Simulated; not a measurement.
`CCP(C)C` + H₂ → `CPC` + `CC` at 700 K and 1 bar (hydrogenolysis of a P–C bond).

Gas-phase electronic energies from the program, PBE0-D4/def2-TZVP geometries. CCSD(T)/CBS is the MP2 limit (def2-TZVPP, def2-QZVPP) plus CCSD(T) − MP2 in def2-TZVPP, frozen cores. This one scheme is used for every species. Each species was taken in one conformer, which may not be the lowest.

```
  species  CCSD(T)/CBS energy (Eh)  H − E (kJ/mol)  S (J/(mol·K))
`CCP(C)C`               -499.78532           467.5          505.6
       H₂                 -1.17544            46.8          155.3
    `CPC`               -421.25490           281.6          385.8
     `CC`                -79.71954           238.1          289.3
```

H − E and S are ideal-gas, rigid-rotor, harmonic terms from PBE0-D4/def2-TZVP, for one conformer and one mirror image of each species. For small species the MP2-based limit differs from directly extrapolated CCSD(T) by up to some mEh (0.8 for H₂); such offsets cancel only in part. 1 Eh = 2625.50 kJ/mol, R = 8.31446 J/(mol·K).

**Question.** By hand: ΔE, ΔH, ΔS and ΔG.

**Answer.** ΔE = (-421.25490) + (-79.71954) − (-499.78532) − (-1.17544) = -0.01368 Eh = -35.9 kJ/mol. Δ(H − E) = 281.6 + 238.1 − 467.5 − 46.8 = 5.4, so ΔH = -30.5 kJ/mol. ΔS = 385.8 + 289.3 − 505.6 − 155.3 = 14.2 J/(mol·K). ΔG = -30.5 − 700 × (14.2)/1000 = -40.4 kJ/mol.

**Question.** By hand: the equilibrium constant, and the temperature at which ΔG would vanish if ΔH and ΔS stayed fixed.

**Answer.** log₁₀ K = −ΔG/(RT ln 10) = 3.0. ΔH and −TΔS have one sign here, so there is no such temperature.

The number of gas molecules stays the same, so ΔS is small and ΔH decides. A doubt of 5 kJ/mol in ΔE shifts log₁₀ K by 0.4 here. Other conformers and mirror images would add mixing entropy, several J/(mol·K) or more a flexible species. These are equilibria of isolated gas molecules and say nothing of rates. Largest T1 diagnostic: 0.010 (customary marks: 0.02 for closed shells, 0.045 for open ones).

Wall-clock times of runs on species here (2 to 16 atoms): PBE0-D4/def2-TZVPP single point (4 runs), 0.05 to 3.9 s each on 2 to 4 threads; PBE0-D4/def2-TZVP relaxation (4 runs), 0.15 to 25 s each on 2 to 4 threads; CCSD(T)/def2-TZVPP single point (4 runs), 0.1 s to 16 min each on 2 to 4 threads; MP2/def2-QZVPP single point (2 runs), 9.5 to 38 s each on 4 threads; PBE0-D4/def2-TZVP vibrational analysis (4 runs), 0.15 s to 4.2 min each on 2 to 4 threads; CCSD(T)/def2-QZVPP single point (2 runs), 0.15 s to 4.8 min each on 2 threads. They ran on Arm Neoverse V1 or Arm Neoverse V2 (where recorded). Some hosts were shared, and the program was a development build.
